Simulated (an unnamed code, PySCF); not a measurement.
Molecule: C6H12Cl, charge 0, multiplicity 2. It need not be the lowest isomer of its formula. SMILES: CC[CH]C[C@H](C)Cl
Coordinates optimised at B3LYP-D3(BJ)/def2-TZVP (unnamed code):
```
C
H 1 1.0937
H 1 1.0981 2 106.94
C 1 1.4860 2 110.72 3 120.25
H 4 1.0854 1 118.06 2 -163.21
C 4 1.4869 5 118.25 1 177.40
H 6 1.0931 4 109.44 5 -163.79
H 6 1.1018 7 105.82 4 118.56
C 6 1.5324 7 109.70 8 116.67
H 9 1.0907 6 110.51 7 61.03
H 9 1.0917 10 108.40 6 121.93
H 9 1.0923 10 108.00 11 116.60
C 1 1.5342 2 108.09 3 -113.30
H 13 1.0888 1 109.77 2 -176.10
C 13 1.5152 14 110.85 1 125.87
H 15 1.0891 13 111.15 14 56.82
H 15 1.0907 16 108.48 13 -121.96
H 15 1.0930 16 108.50 17 -117.59
Cl 13 1.8278 14 103.86 15 117.06
```
Charge 0, spin multiplicity 2.


Quantity: enthalpy of formation at 298 K (from the atomisation energy, B3LYP-D3(BJ)/def2-TZVP harmonic zero-point and thermal terms from PySCF, and the atoms' enthalpies of formation in the G2/97 table; no spin-orbit terms, and no core term in the frozen-core levels), in kcal/mol. Cores are frozen in the correlated levels unless marked. Open shells are spin-unrestricted. Spin-orbit coupling is left out. Non-relativistic. The coupled-cluster limit lacks core correlation, which all-electron functionals hold. Basis-set limits of correlation are two-point, X^-3; Hartree-Fock from the larger set. [CCSD(T)-MP2]/basis is that difference in the basis named.

```csv
level,program,enthalpy of formation at 298 K (kcal/mol)
HF/cc-pV(T+d)Z,unnamed code,427.2
PBE-D3(BJ)/def2-TZVPD,unnamed code + dftd3,-39.9
PBE-D4/def2-TZVPD,unnamed code + dftd4,-39.2
revPBE-D3(BJ)/def2-TZVPD,unnamed code + dftd3,3.5
```

### Question
Estimate the value at RI-MP2/CBS(cc-pV(T+d)Z,cc-pV(Q+d)Z)+[CCSD(T)-MP2]/cc-pV(T+d)Z as computed with the unnamed code.

### Answer
-1.6 kcal/mol, so revPBE-D3(BJ)/def2-TZVPD differs from it by 5.1 kcal/mol.
